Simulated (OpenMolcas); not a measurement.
# A workflow on C2H3N (isocyanomethane)

We compute a single-point energy (singlet C2H3N, HF/ANO-R1), then a single-point energy (singlet C2H3N, CASSCF(6,6)/ANO-R1), then the energy (singlet C2H3N, CASPT2(6,6)/ANO-R1), then a single-point energy (doublet C2H3N+, CASPT2(5,6)/ANO-R1) of C2H3N. 

The calculation is run with OpenMolcas 26.06.

## (1) Starting point

The species is C2H3N (6 atoms), meant as a singlet with charge 0. SMILES: `[C-]#[N+]C`. Geometry: relaxed at PBE0-D4/def2-TZVP.

Bond lengths: C1–N2 1.164 Å, N2–C3 1.409 Å, C3–H4 1.091 Å, C3–H5 1.091 Å, C3–H6 1.091 Å. Angles: C1–N2–C3 180.0°, N2–C3–H4 109.9°, N2–C3–H5 109.9°, N2–C3–H6 109.9°, H4–C3–H5 109.1°, H4–C3–H6 109.1°, H5–C3–H6 109.1°.

## (2) The energy at HF/ANO-R1 (sfX2C) (run 1)

Contents of mol.xyz:

```xyz
6

C      0.799440    -1.723200     0.884040
N      0.355210    -0.765800     0.392860
C     -0.182520     0.393390    -0.201820
H     -1.130780     0.156250    -0.686030
H      0.510850     0.783150    -0.948300
H     -0.352210     1.156210     0.559240
```

Contents of step1.input:

```
* C2H3N Hartree-Fock

&GATEWAY
 Coord=mol.xyz
 Basis=ANO-R1
 Group=NoSym

&SEWARD

&SCF
 PrOrbitals=1 1
```

On the command line:

```sh
$ export MOLCAS_MEM=1860
$ pymolcas step1.input > step1.log
```

The log of the run:

```text
--- Start Module: gateway ---
[...]
--- Stop Module: gateway /rc=_RC_ALL_IS_WELL_ ---
--- Start Module: seward ---
[...]
      Basis functions           57
--- Stop Module: seward /rc=_RC_ALL_IS_WELL_ ---
[...]
--- Start Module: scf ---
[...]
       Convergence after  11 Iterations
[...]
::    Total SCF energy                               -131.9934614959
[...]
      Total spin, S                                     0.0000000000
[...]
      Total electronic charge=   22.000000
      Total            charge=   -0.000000
[...]
      Dipole Moment (debye):
      Origin of the operator (angstrom)=    0.2778   -0.5989    0.3072
                   X= -1.3638E+00               Y=  2.9397E+00               Z= -1.5081E+00           Total=  3.5744E+00
      Quadrupole Moment (debye*angstrom):
[...]
--- Stop Module: scf /rc=_RC_ALL_IS_WELL_ ---
[...]
```

It took 4.2 s on 1 thread of Arm Neoverse V1, shared host; peak memory 0.4 GiB.

## (3) A single-point energy at CASSCF(6,6)/ANO-R1 (sfX2C) (run 2)

mol.xyz is that of step 2.

Contents of step2.input:

```
>>> EXPORT MOLCAS_PRINT=2

&GATEWAY
 Coord=mol.xyz
 Basis=ANO-R1
 Group=NoSym

&SEWARD

&RASSCF
 FileOrb=$CurrDir/step1.ScfOrb
 Spin=1
 Nactel=6 0 0
 Inactive=8
 Ras2=6
 OrbListing=Nothing
 OrbAppear=Compact
```

On the command line:

```sh
$ export MOLCAS_MEM=1860
$ pymolcas step2.input > step2.log
```

The log of the run:

```text
--- Start Module: gateway ---
[...]
--- Stop Module: gateway /rc=_RC_ALL_IS_WELL_ ---
--- Start Module: seward ---
[...]
      Basis functions           57
--- Stop Module: seward /rc=_RC_ALL_IS_WELL_ ---
[...]
--- Start Module: rasscf ---
[...]
      Number of active orbitals                  6
[...]
      Spin quantum number                      0.0
[...]
      Active orbitals                            6
[...]
      Number of CSFs                           175
[...]
      Number of root(s) required                 1
[...]
 ###    WARNING: Large orbital rotation.                                     ###
 ###############################################################################
      Molecular orbital  13 of symmetry 1 MO space 2  weight is    0.095634
[...]
 ###    WARNING: Large orbital rotation.                                     ###
 ###############################################################################
      Molecular orbital  14 of symmetry 1 MO space 2  weight is    0.095649
[...]
 ###    WARNING: Large orbital rotation.                                     ###
 ###############################################################################
      Molecular orbital  16 of symmetry 1 MO space 3  weight is    0.263035
[...]
      Convergence after 20 iterations
[...]
      printout of CI-coefficients larger than  0.05 for root  1
      energy=    -132.098086
      conf/sym  111111     Coeff  Weight
             1  222000  -0.97309 0.94690
            20  2udu0d   0.05964 0.00356
            24  u2dud0   0.05964 0.00356
            34  202002   0.10649 0.01134
            39  ud20ud   0.09350 0.00874
            43  022020   0.10649 0.01134
[...]
      Natural orbitals and occupation numbers for root  1
      sym 1:   1.953254   1.953254   1.984132   0.016253   0.046553   0.046553
      ************************************************************************************************************************
      *                                                    Final results                                                     *
[...]
::    RASSCF root number  1 Total energy:   -132.09808565
[...]
      Total electronic charge=   22.000000
      Total            charge=   -0.000000
[...]
      Dipole Moment (debye):
      Origin of the operator (angstrom)=    0.2778   -0.5989    0.3072
                   X= -1.5749E+00               Y=  3.3947E+00               Z= -1.7416E+00           Total=  4.1276E+00
      Quadrupole Moment (debye*angstrom):
[...]
--- Stop Module: rasscf /rc=_RC_ALL_IS_WELL_ ---
[...]
```

It took 5.7 s on 1 thread of Arm Neoverse V1, shared host; peak memory 0.4 GiB.

Run 3 isn't shown in full; the table further down has it.

## (4) The doublet cation: the energy at CASPT2(5,6)/ANO-R1 (sfX2C, ipea shift 0.25 Eh, pt2 variant SS) (run 4)

Contents of step4.input:

```
&GATEWAY
  Coord
  6
  angstrom
  C        0.799440      -1.723200       0.884040
  N        0.355210      -0.765800       0.392860
  C       -0.182520       0.393390      -0.201820
  H       -1.130780       0.156250      -0.686030
  H        0.510850       0.783150      -0.948300
  H       -0.352210       1.156210       0.559240
  Basis=ANO-R1
  Group=NoSym

&SEWARD

&RASSCF
  FileOrb=$CurrDir/step2.RasOrb
  Spin=2
  Nactel=5 0 0
  Inactive=8
  Ras2=6
  OrbListing=Nothing
  OrbAppear=Compact

&CASPT2
  Imaginary=0.2
```

On the command line:

```sh
$ export MOLCAS_MEM=1860
$ pymolcas step4.input > step4.log
```

The log of the run:

```text
--- Start Module: gateway ---
[...]
--- Stop Module: gateway /rc=_RC_ALL_IS_WELL_ ---
[...]
      Basis functions           57
[...]
--- Start Module: rasscf ---
[...]
      Number of active orbitals                  6
[...]
      Spin quantum number                      0.5
[...]
      Active orbitals                            6
[...]
      Number of CSFs                           210
[...]
      Number of root(s) required                 1
[...]
      Convergence after 13 iterations
[...]
      printout of CI-coefficients larger than  0.05 for root  1
      energy=    -131.649452
      conf/sym  111111     Coeff  Weight
             3  u22000  -0.98174 0.96381
            68  02udu0   0.05231 0.00274
            82  uudu0d   0.05497 0.00302
            93  u02002   0.11374 0.01294
           101  0u20ud   0.09359 0.00876
      Natural orbitals and occupation numbers for root  1
      sym 1:   0.987048   1.955574   1.985068   0.014860   0.013749   0.043700
      ************************************************************************************************************************
      *                                                    Final results                                                     *
[...]
::    RASSCF root number  1 Total energy:   -131.64945179
[...]
      Total electronic charge=   21.000000
      Total            charge=    1.000000
[...]
      Dipole Moment (debye):
      Origin of the operator (angstrom)=    0.2778   -0.5989    0.3072
                   X= -1.0688E+00               Y=  2.1068E+00               Z= -1.0943E+00           Total=  2.6036E+00
      Center of Charge (angstrom)
[...]
--- Stop Module: rasscf /rc=_RC_ALL_IS_WELL_ ---
[...]
--- Start Module: caspt2 ---
[...]
      E2 (Variational):          -0.2975065939
      Total energy:            -131.9469583793
[...]
      Reference weight:           0.90988
[...]
::    CASPT2 Root  1     Total energy:   -131.94695838
[...]
--- Stop Module: caspt2 /rc=_RC_ALL_IS_WELL_ ---
[...]
```

Wall time 6.3 s (1 thread of Arm Neoverse V1, shared host); peak memory 0.4 GiB.

## (5) All runs side by side

| run | level | active rule | inactive | partner | energy (Eh) | dipole moment (D) of the reference | wall time |
| --- | --- | --- | --- | --- | --- | --- | --- |
| 1 | HF/ANO-R1 (sfX2C) | – | – | base | -131.993461 | 3.57 | 4.2 s |
| 2 | CASSCF(6,6)/ANO-R1 (sfX2C) | frontier window | 8 | base | -132.098086 | 4.13 | 5.7 s |
| 3 | CASPT2(6,6)/ANO-R1 (sfX2C, ipea shift 0.25 Eh, pt2 variant SS) | frontier window | 8 | base | -132.412629 | 4.13 | 5.1 s |
| 4 | CASPT2(5,6)/ANO-R1 (sfX2C, ipea shift 0.25 Eh, pt2 variant SS) | frontier window | 8 | cation | – | – | 6.3 s |

## (6) Outcome

| quantity | value |
| --- | --- |
| run 3, CASPT2(6,6)/ANO-R1: total energy | -132.41263 Eh |
| run 3, CASPT2(6,6)/ANO-R1: dipole moment (CASSCF density) | 4.13 D |

**Reading.** Below the HF energy at the same shape and in the same basis (ANO-R1): CASSCF(6,6) -104.6 mEh; CASPT2(6,6) -419.2 mEh. Active-space methods hold only the correlation inside their space unless a perturbation or CI step follows. All runs together took 21 s, the longest 6.3 s. 1 of the 4 runs ended normally but are set aside, since settings or state are in doubt.
